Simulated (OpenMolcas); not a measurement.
# CF (SMILES [C]F): a chain of runs, part 2 of 2

OpenMolcas 26.06. Earlier steps stand in the parts before.

## Step 5: A single-point energy at MRCI(11,8)/cc-pVTZ (run 9)

Input file input.xyz:

```xyz
2

C      0.000000     0.000000     0.003080
F      0.000000     0.000000     1.271320
```

Input file step9.inp:

```
* CF MRCI

&gateway
 baslib = $CurrDir
 coord = input.xyz
 basis = cc-pVTZ
 group = NoSym

&seward

&rasscf
 fileorb = $CurrDir/step2.RasOrb
 spin = 2
 nactel = 11 0 0
 inactive = 2
 ras2 = 8
 orblisting = Few
 orbappear = Compact

&motra
 lumorb
 frozen = 2

&guga
 electrons = 11
 spin = 2
 inactive = 0
 active = 8
 ciall = 1

&mrci
 sdci
```

The basis set cc-pVTZ is read from a file made from the Basis Set Exchange's data (not shown).

Command:

```console
$ export MOLCAS_MEM=1860
$ pymolcas step9.inp > step9.log
```

The log of the run:

```text
--- Start Module: gateway ---

                                              &GATEWAY

                       available to each process: 1.9 GB of memory, 1 thread

 Basis Set     1 Label: C.CC-PVTZ
 Basis set is read from library:.
 basistype.tbl is not found

 Basis Set     2 Label: F.CC-PVTZ
 Basis set is read from library:.
 basistype.tbl is not found

++    Symmetry information:
      ---------------------

                    Character Table for C1

                             E
                    a        1  x, y, xy, Rz, z, xz, Ry, yz, Rx, I
--

++    Basis set information:
      ----------------------

      Basis set label: C.CC-PVTZ.........

      Electronic valence basis set:
      ------------------
      Associated Effective Charge   6.000000 au
      Associated Actual Charge      6.000000 au
      Nuclear Model: Point charge

      Shell  nPrim  nBasis  Cartesian Spherical Contaminant
         s      10       4        X
         p       5       3        X
         d       2       2                 X
         f       1       1                 X

      Basis set label: F.CC-PVTZ.........

      Electronic valence basis set:
      ------------------
      Associated Effective Charge   9.000000 au
      Associated Actual Charge      9.000000 au
      Nuclear Model: Point charge

      Shell  nPrim  nBasis  Cartesian Spherical Contaminant
         s      10       4        X
         p       5       3        X
         d       2       2                 X
         f       1       1                 X
--

++    Molecular structure info:
      -------------------------

                    ************************************************
                    **** Cartesian Coordinates / bohr, angstrom ****
                    ************************************************

     Center  Label                x              y              z                     x              y              z
        1      C1               0.000000       0.000000       0.005820              0.000000       0.000000       0.003080
        2      F2               0.000000       0.000000       2.402447              0.000000       0.000000       1.271320
--

            Nuclear Potential Energy             22.53167332 au

--- Stop Module: gateway /rc=_RC_ALL_IS_WELL_ ---

--- Start Module: seward ---

                                              &SEWARD

                       available to each process: 1.9 GB of memory, 1 thread

               SEWARD will generate:
                  Multipole Moment integrals up to order  2
                  Kinetic Energy integrals
                  Nuclear Attraction integrals (point charge)
                  One-Electron Hamiltonian integrals
                  Velocity integrals
                  Orbital angular momentum around (  0.0000   0.0000   1.4747 )
                  Velocity quadrupole around (  0.0000   0.0000   1.4747 )
                  Two-Electron Repulsion integrals

                   Integrals are discarded if absolute value <: 1.00E-14
                   Integral cutoff threshold is set to       <: 1.00E-16

            Nuclear Potential Energy             22.53167332 au

      Basis set specifications :
      Symmetry species         a
      Basis functions           60

--- Stop Module: seward /rc=_RC_ALL_IS_WELL_ ---
--- Module seward spent 1 second ---

--- Start Module: rasscf ---

                                              &RASSCF

                       available to each process: 1.9 GB of memory, 1 thread

      Header of the ONEINT file:
      --------------------------

      OrdInt status: non-squared

      Cartesian coordinates in angstrom:
      -----------------------------------------------------
      No.  Label        X            Y            Z
      -----------------------------------------------------
       1   C1         0.00000000   0.00000000   0.00308000
       2   F2         0.00000000   0.00000000   1.27132000
      -----------------------------------------------------
      Nuclear repulsion energy =   22.53167332

++    Wave function specifications:
      -----------------------------

      Number of closed shell electrons           4
      Number of electrons in active shells      11
      Max number of holes in RAS1 space          0
      Max nr of electrons in RAS3 space          0
      Number of inactive orbitals                2
      Number of active orbitals                  8
      Number of secondary orbitals              50
      Spin quantum number                      0.5
      State symmetry                             1
--

++    Orbital specifications:
      -----------------------

      Symmetry species                           1
                                                 a
      Frozen orbitals                            0
      Inactive orbitals                          2
      Active orbitals                            8
      RAS1 orbitals                              0
      RAS2 orbitals                              8
      RAS3 orbitals                              0
      Secondary orbitals                        50
      Deleted orbitals                           0
      Number of basis functions                 60
--

++    CI expansion specifications:
      ----------------------------

      Number of CSFs                          1008
      Number of determinants                  1568
      Number of root(s) required                 1
      Root chosen for geometry opt.              1
      CI root used                               1

      highest root included in the CI            1
      max. size of the explicit Hamiltonian    200
--

[... 23 lines left out ...]
                                         RASSCF iterations: Energy and convergence statistics
[... 11 lines left out ...]
      Convergence after  7 iterations
[... 7 lines left out ...]
      Note: transformation to natural orbitals
[... 2 lines left out ...]
      printout of CI-coefficients larger than  0.05 for root  1
      energy=    -137.293182
      conf/sym  11111111     Coeff  Weight
[... 6 lines left out ...]
      Natural orbitals and occupation numbers for root  1
[... 3 lines left out ...]
      *                                                    Final results                                                     *
[... 2 lines left out ...]
++    Final optimization conditions:
[... 3 lines left out ...]
      RASSCF energy for state  1                   -137.29318189
[... 9 lines left out ...]
      Final state energy(ies):
[... 2 lines left out ...]
::    RASSCF root number  1 Total energy:   -137.29318189
[... 21 lines left out ...]
      Von Neumann Entropy (Root   1) =  0.71019
[... 30 lines left out ...]
      Dipole Moment (debye):
[... 31 lines left out ...]
      Natural orbitals for root   1 are written to the RASORB.1 file
      Spin density orbitals for root   1 are written to the SPDORB.1 file
[... 10 lines left out ...]
      *** WARNING: Default frozen orbitals is overwritten by user input.
[... 14 lines left out ...]
      Nuclear repulsion energy =   22.53167332
[... 955 lines left out ...]
        904           2   2   1   2   0   2   0   2
        905           2   2   1   2   0   2   1   1
        906           2   2   1   2   0   2   1   1
        907           2   2   1   2   0   2   2   0
        908           2   2   1   2   1   0   1   2
        909           2   2   1   2   1   0   2   1
        910           2   2   1   2   1   1   1   1
        911           2   2   1   2   1   1   0   2
        912           2   2   1   2   1   1   1   1
        913           2   2   1   2   1   1   1   1
        914           2   2   1   2   1   1   2   0
        915           2   2   1   2   1   2   0   1
        916           2   2   1   2   1   2   1   0
        917           2   2   1   2   1   0   1   2
        918           2   2   1   2   1   0   2   1
        919           2   2   1   2   1   1   0   2
        920           2   2   1   2   1   1   1   1
        921           2   2   1   2   1   1   1   1
        922           2   2   1   2   1   1   2   0
        923           2   2   1   2   1   2   0   1
        924           2   2   1   2   1   2   1   0
        925           2   2   1   2   2   0   0   2
        926           2   2   1   2   2   0   1   1
        927           2   2   1   2   2   0   1   1
        928           2   2   1   2   2   0   2   0
        929           2   2   1   2   2   1   0   1
        930           2   2   1   2   2   1   1   0
        931           2   2   1   2   2   1   0   1
        932           2   2   1   2   2   1   1   0
        933           2   2   1   2   2   2   0   0
        934           2   2   2   0   0   1   2   2
        935           2   2   2   0   0   2   1   2
        936           2   2   2   0   0   2   2   1
        937           2   2   2   0   1   0   2   2
        938           2   2   2   0   1   1   1   2
        939           2   2   2   0   1   1   2   1
        940           2   2   2   0   1   1   1   2
        941           2   2   2   0   1   1   2   1
        942           2   2   2   0   1   2   0   2
        943           2   2   2   0   1   2   1   1
        944           2   2   2   0   1   2   1   1
        945           2   2   2   0   1   2   2   0
        946           2   2   2   0   2   0   1   2
        947           2   2   2   0   2   0   2   1
        948           2   2   2   0   2   1   0   2
        949           2   2   2   0   2   1   1   1
        950           2   2   2   0   2   1   1   1
        951           2   2   2   0   2   1   2   0
        952           2   2   2   0   2   2   0   1
        953           2   2   2   0   2   2   1   0
        954           2   2   2   1   0   0   2   2
        955           2   2   2   1   0   1   1   2
        956           2   2   2   1   0   1   2   1
        957           2   2   2   1   0   1   1   2
        958           2   2   2   1   0   1   2   1
        959           2   2   2   1   0   2   0   2
        960           2   2   2   1   0   2   1   1
        961           2   2   2   1   0   2   1   1
        962           2   2   2   1   0   2   2   0
        963           2   2   2   1   1   0   1   2
        964           2   2   2   1   1   0   2   1
        965           2   2   2   1   1   1   1   1
        966           2   2   2   1   1   1   0   2
        967           2   2   2   1   1   1   1   1
        968           2   2   2   1   1   1   1   1
        969           2   2   2   1   1   1   2   0
        970           2   2   2   1   1   2   0   1
        971           2   2   2   1   1   2   1   0
        972           2   2   2   1   1   0   1   2
        973           2   2   2   1   1   0   2   1
        974           2   2   2   1   1   1   0   2
        975           2   2   2   1   1   1   1   1
        976           2   2   2   1   1   1   1   1
        977           2   2   2   1   1   1   2   0
        978           2   2   2   1   1   2   0   1
        979           2   2   2   1   1   2   1   0
        980           2   2   2   1   2   0   0   2
        981           2   2   2   1   2   0   1   1
        982           2   2   2   1   2   0   1   1
        983           2   2   2   1   2   0   2   0
        984           2   2   2   1   2   1   0   1
        985           2   2   2   1   2   1   1   0
        986           2   2   2   1   2   1   0   1
        987           2   2   2   1   2   1   1   0
        988           2   2   2   1   2   2   0   0
        989           2   2   2   2   0   0   1   2
        990           2   2   2   2   0   0   2   1
        991           2   2   2   2   0   1   0   2
        992           2   2   2   2   0   1   1   1
        993           2   2   2   2   0   1   1   1
        994           2   2   2   2   0   1   2   0
        995           2   2   2   2   0   2   0   1
        996           2   2   2   2   0   2   1   0
        997           2   2   2   2   1   0   0   2
        998           2   2   2   2   1   0   1   1
        999           2   2   2   2   1   0   1   1
       1000           2   2   2   2   1   0   2   0
       1001           2   2   2   2   1   1   0   1
       1002           2   2   2   2   1   1   1   0
       1003           2   2   2   2   1   1   0   1
       1004           2   2   2   2   1   1   1   0
       1005           2   2   2   2   1   2   0   0
       1006           2   2   2   2   2   0   0   1
       1007           2   2   2   2   2   0   1   0
       1008           2   2   2   2   2   1   0   0
      WAVE-FUNCTION SYMMETRY LABEL:  1
 Config: LMN > JRX
 LMN,JRX=                 9001                 9000
 This error may be due to a bug.
  Please check your input against the manual.
  If there is no input errors, please report
  this as a bug.

--- Stop Module: guga /rc=-6 ---

.########################.
.# Non-zero return code #.
.########################.

    Timing: Wall=3.43 User=2.61 System=0.73
```

Wall time 3.9 s (1 thread of AMD EPYC 7R43 (Zen 3), shared host); peak memory 0.39 GiB.

The job broke off with an error.

## Step 6: All runs side by side

| run | level | active rule | inactive | energy (Eh) | dipole moment (D) of the reference | wall time |
| --- | --- | --- | --- | --- | --- | --- |
| 1 | ROHF/cc-pVTZ | – | – | -137.219713 | 0.45 | 5.1 s |
| 2 | CASSCF(11,8)/cc-pVTZ | full valence | 2 | -137.293182 | 0.92 | 5.1 s |
| 3 | CASPT2(11,8)/cc-pVTZ | full valence | 2 | -137.573237 | 0.92 | 4.8 s |
| 4 | CASPT2[IPEA 0](11,8)/cc-pVTZ | full valence | 2 | -137.576735 | 0.92 | 4.8 s |
| 5 | SC-NEVPT2(11,8)/cc-pVTZ | full valence | 2 | -137.550345 | 0.92 | 4.8 s |
| 6 | PC-NEVPT2(11,8)/cc-pVTZ | full valence | 2 | -137.556333 | 0.92 | 4.8 s |
| 7 | MC-PDFT[tPBE](11,8)/cc-pVTZ | full valence | 2 | -137.650981 | 0.92 | 4.5 s |
| 8 | MC-PDFT[ftPBE](11,8)/cc-pVTZ | full valence | 2 | -137.691385 | 0.92 | 4.2 s |
| 9 | MRCI(11,8)/cc-pVTZ | full valence | 2 | crashed | – | 3.9 s |

## Step 7: Summary of results

This closing draws on all 2 parts.

| quantity | value |
| --- | --- |
| run 8, MC-PDFT[ftPBE](11,8)/cc-pVTZ: total energy | -137.69138 Eh |
| run 8, MC-PDFT[ftPBE](11,8)/cc-pVTZ: dipole moment (CASSCF density) | 0.92 D |

Below the ROHF energy at the same shape and in the same basis (cc-pVTZ): CASSCF(11,8) -73.5 mEh; CASPT2(11,8) -353.5 mEh; CASPT2[IPEA 0](11,8) -357.0 mEh; SC-NEVPT2(11,8) -330.6 mEh; PC-NEVPT2(11,8) -336.6 mEh. Active-space methods hold only the correlation inside their space unless a perturbation or CI step follows. All runs together took 42 s, the longest 5.1 s. 1 of the 9 runs did not end normally.
